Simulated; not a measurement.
Born–Oppenheimer molecular dynamics of BH4NO (7 atoms, charge 0, multiplicity 1). It starts from a relaxed structure.

Method: RKS PBE0/def2-SVP.

```yaml
ensemble: NVE (velocity Verlet)
time_step: 0.5 fs
steps_asked: 100
starting_velocities_drawn_for: 1000 K
seed: 466035
```

First frame:

```xyz
7
Properties=species:S:1:pos:R:3
B 0.014 -0.046 0.036
N -0.026 -0.045 1.442
H -0.841 -0.263 2.002
H 0.789 0.185 1.993
H 1.050 0.233 -0.524
O -1.053 -0.347 -0.761
H -1.855 -0.564 -0.276
```

Question: What does the run give?

Answer: All steps were run.

```json
{
 "steps done": "100",
 "time covered": "50 fs",
 "mean temperature over the second half": "535 K",
 "spread of the potential energy over the second half": "14.4 meV per atom",
 "mean potential energy of the second half above the start": "43.6 meV per atom"
}
```

The conserved energy stayed within 1.3 meV per atom of its start (net change 0.64 meV per atom), so the integration is sound. A run of 0.05 ps of so small a system gives no equilibrium averages.

Question: What happens to the structure?

Answer: The same pairs are bonded in the first frame and the last. Pairs count as bonded within 1.25 times the sum of covalent radii (0.12 Å more for H–H). The details hang on the random start.

Question: How do temperature and energy run in time?

Answer: 
```
time (fs)  T (K)  potential energy less start (eV)  conserved less start (meV/atom)
        0   1000                             0.000                             0.00
      1.5    631                             0.244                             0.74
        3    392                             0.401                             1.08
      4.5    695                             0.199                             0.27
        6    604                             0.259                             0.44
      7.5    331                             0.439                             1.02
        9    436                             0.368                             0.42
     10.5    371                             0.412                             0.85
       12    488                             0.336                             0.74
     13.5    670                             0.215                             0.26
       15    382                             0.404                             0.66
     16.5    230                             0.505                             1.11
       18    602                             0.258                             0.09
     19.5    448                             0.361                             0.69
       21    246                             0.494                             0.88
     22.5    321                             0.443                             0.67
       24    396                             0.394                             0.62
     25.5    490                             0.335                             0.81
       27    677                             0.210                             0.14
     28.5    423                             0.380                             0.94
       30    494                             0.333                             0.78
     31.5    791                             0.138                             0.32
       33    673                             0.215                             0.52
     34.5    421                             0.382                             1.05
       36    568                             0.283                             0.48
     37.5    616                             0.253                             0.73
       39    684                             0.208                             0.55
     40.5    647                             0.231                             0.50
       42    471                             0.348                             0.81
     43.5    544                             0.300                             0.73
       45    705                             0.192                             0.21
     46.5    399                             0.394                             0.76
       48    178                             0.538                             0.92
     49.5    313                             0.449                             0.69
```

Time of the run: 2.2 min on 1 thread of Arm Neoverse V1, on a shared host, peak memory 0.1 GiB.
